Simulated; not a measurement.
Reaction (substitution at a C–C bond): `CCCCF` + CH₃OH → `CCOC` + `CCF`

Isolated molecules relaxed with PBE0-D4/def2-TZVP; ΔE leaves out vibrations. CCSD(T)/CBS is the MP2 limit (def2-TZVPP, def2-QZVPP) plus CCSD(T) − MP2 in def2-TZVPP, frozen cores. This one scheme is used for every species. Functionals use def2-TZVPP. HSE06 is defined as in plane-wave codes. One conformer a species, not always the lowest.

```json
{"level": "PBE-D4", "ΔE (kJ/mol)": "20.5", "difference from CCSD(T)/CBS": "-6.7"}
{"level": "revPBE-D4", "ΔE (kJ/mol)": "21.8", "difference from CCSD(T)/CBS": "-5.4"}
{"level": "BLYP-D4", "ΔE (kJ/mol)": "15.8", "difference from CCSD(T)/CBS": "-11.4"}
{"level": "CAM-B3LYP-D4", "ΔE (kJ/mol)": "17.7", "difference from CCSD(T)/CBS": "-9.5"}
{"level": "ωB97X-V", "ΔE (kJ/mol)": "21.0", "difference from CCSD(T)/CBS": "-6.2"}
{"level": "ωB97M-V", "ΔE (kJ/mol)": "23.0", "difference from CCSD(T)/CBS": "-4.2"}
{"level": "PBE-QIDH", "ΔE (kJ/mol)": "25.6", "difference from CCSD(T)/CBS": "-1.6"}
{"level": "revPBE", "ΔE (kJ/mol)": "18.2", "difference from CCSD(T)/CBS": "-9.0"}
{"level": "PBE0", "ΔE (kJ/mol)": "21.9", "difference from CCSD(T)/CBS": "-5.3"}
{"level": "HSE06", "ΔE (kJ/mol)": "21.8", "difference from CCSD(T)/CBS": "-5.4"}
{"level": "HF/def2-SVP", "ΔE (kJ/mol)": "12.4", "difference from CCSD(T)/CBS": "-14.8"}
{"level": "CCSD/def2-SVP", "ΔE (kJ/mol)": "20.2", "difference from CCSD(T)/CBS": "-7.0"}
{"level": "HF/def2-TZVPP", "ΔE (kJ/mol)": "15.3", "difference from CCSD(T)/CBS": "-11.9"}
{"level": "CCSD/def2-TZVPP", "ΔE (kJ/mol)": "24.8", "difference from CCSD(T)/CBS": "-2.4"}
{"level": "SCS-MP2/def2-QZVPP", "ΔE (kJ/mol)": "26.2", "difference from CCSD(T)/CBS": "-1.0"}
{"level": "MP2/CBS(def2)", "ΔE (kJ/mol)": "30.7", "difference from CCSD(T)/CBS": "3.5"}
{"level": "CCSD(T)/CBS", "ΔE (kJ/mol)": "27.2", "difference from CCSD(T)/CBS": "0"}
```

Largest T1 diagnostic among the species: 0.010.

At CCSD(T), def2-SVP lies −7.2 kJ/mol from the extrapolated value and def2-TZVPP −2.3 kJ/mol. From PBE to PBE0 (25 % exact exchange), in def2-TZVPP and without D4, ΔE moves by +3.1 kJ/mol. In def2-TZVPP, CCSD(T) changes the Hartree–Fock value by +9.6 kJ/mol (the triples alone add +0.1 kJ/mol) and MP2 changes it by +13.1 kJ/mol.

CCSD(T)/CBS has its own doubt, a few kJ/mol and more with outer-core shells, so smaller differences from it don't rank the levels.

Wall-clock times of runs on species here (6 to 14 atoms): revPBE-D4/def2-TZVPP single point (4 runs), 1.1 to 3.7 s each; PBE0-D4/def2-TZVPP single point (4 runs), 1.2 to 4.3 s each; CCSD(T)/def2-SVP single point (4 runs), 0.55 to 10 s each; B97M-V/def2-TZVPP single point (4 runs), 4.3 to 16 s each; MP2/def2-QZVPP single point (3 runs), 10 to 48 s each; PBE0-D4/def2-TZVP vibrational analysis (4 runs), 29 s to 5.2 min each. They ran on 2 to 4 threads of Arm Neoverse V1 (where recorded). Some hosts were shared, so the times are rough. The program was a development build.
